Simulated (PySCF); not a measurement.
## Two-photon absorption: cyclopropylacetonitrile (SMILES N#CCC1CC1)

Molfile (atoms numbered from 1):
```
C5H7N
     RDKit          3D

 13 13  0  0  0  0  0  0  0  0999 V2000
   -2.6373    1.4857   -1.2794 N   0  0  0  0  0  0  0  0  0  0  0  0
   -2.0069    0.6805   -0.7546 C   0  0  0  0  0  0  0  0  0  0  0  0
   -1.1978   -0.3401   -0.1021 C   0  0  0  0  0  0  0  0  0  0  0  0
    0.2685   -0.2154   -0.4362 C   0  0  0  0  0  0  0  0  0  0  0  0
    1.1155    0.7480    0.3299 C   0  0  0  0  0  0  0  0  0  0  0  0
    1.2764   -0.7269    0.5436 C   0  0  0  0  0  0  0  0  0  0  0  0
   -1.5836   -1.3214   -0.3959 H   0  0  0  0  0  0  0  0  0  0  0  0
   -1.3451   -0.2521    0.9788 H   0  0  0  0  0  0  0  0  0  0  0  0
    0.4988   -0.3397   -1.4882 H   0  0  0  0  0  0  0  0  0  0  0  0
    1.8929    1.2800   -0.2024 H   0  0  0  0  0  0  0  0  0  0  0  0
    0.6350    1.3241    1.1118 H   0  0  0  0  0  0  0  0  0  0  0  0
    0.9085   -1.1473    1.4722 H   0  0  0  0  0  0  0  0  0  0  0  0
    2.1643   -1.2094    0.1563 H   0  0  0  0  0  0  0  0  0  0  0  0
  1  2  3  0
  2  3  1  0
  3  4  1  0
  4  5  1  0
  5  6  1  0
  6  4  1  0
  3  7  1  0
  3  8  1  0
  4  9  1  0
  5 10  1  0
  5 11  1  0
  6 12  1  0
  6 13  1  0
M  END
```

Method: TDDFT CAM-B3LYP/def2-TZVPD excited states, vertical, gas phase in PySCF. Geometry: PBE0-D3(BJ)/def2-TZVP.

(1) How strongly do the lowest singlets absorb one photon, and two photons of half the energy?

Results:

(1) δ for parallel linear polarisation; σ at the peak of a Lorentzian of half width 0.1 eV, single beam; Ω is circular over linear.
| state | E (eV) | f | photon λ (nm) | δ (au) | σ (GM) | Ω | main |
| --- | --- | --- | --- | --- | --- | --- | --- |
| S1 | 7.72 | 0.000 | 321 | 0.96 | 0.02 | 1.21 | HOMO−3→LUMO+4 0.17, HOMO−2→LUMO+5 0.13 |
| S2 | 7.94 | 0.007 | 312 | 12.8 | 0.30 | 1.13 | HOMO→LUMO 0.67 |
| S3 | 8.01 | 0.005 | 310 | 13.1 | 0.31 | 1.31 | HOMO−1→LUMO 0.34, HOMO−2→LUMO+5 0.20 |
| S4 | 8.08 | 0.002 | 307 | 2.05 | 0.05 | 1.38 | HOMO−3→LUMO+5 0.24, HOMO−2→LUMO+4 0.19 |
| S5 | 8.12 | 0.005 | 305 | 18.7 | 0.45 | 1.50 | HOMO−1→LUMO 0.41, HOMO−3→LUMO+4 0.12 |
| S6 | 8.30 | 0.003 | 299 | 7.15 | 0.18 | 0.66 | HOMO→LUMO+1 0.73 |

Among these, the strongest one-photon state is S2, the strongest two-photon state S5, with a dipole change of 2.4 D (relaxed, norm of the difference vector).

Cost: the PySCF run behind this (13 atoms in its input) took 60 s (wall time) on one thread of Intel Xeon Platinum 8488C. The host was shared with other jobs, which can slow a run.
